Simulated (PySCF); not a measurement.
A run for PySCF: R-B3LYP/6-31G* on CHN (SMILES C#N).

```python
from pyscf import gto, scf, dft, mp
from pyscf.data.elements import chemcore

mol = gto.M(
    atom='''
    C    -0.15555863   -0.04077354    0.51888641
    N    -0.30974141    0.43185724   -0.51398959
    H    -0.01173314   -0.47752871    1.48292292
    ''',
    basis='6-31g*',
    cart=True,
    charge=0, spin=0, verbose=3, max_memory=1800)
mf = dft.RKS(mol, xc='b3lyp')
mf.conv_tol = 1e-8
mf.max_cycle = 100
mf.kernel()
if not mf.converged:
    mf = mf.newton().run(mf.mo_coeff, mf.mo_occ)
```

It printed:

```
converged SCF energy = -93.4223384980071
```

The calculation finished and met its thresholds.

Cost: roughly 1.3 core-seconds.
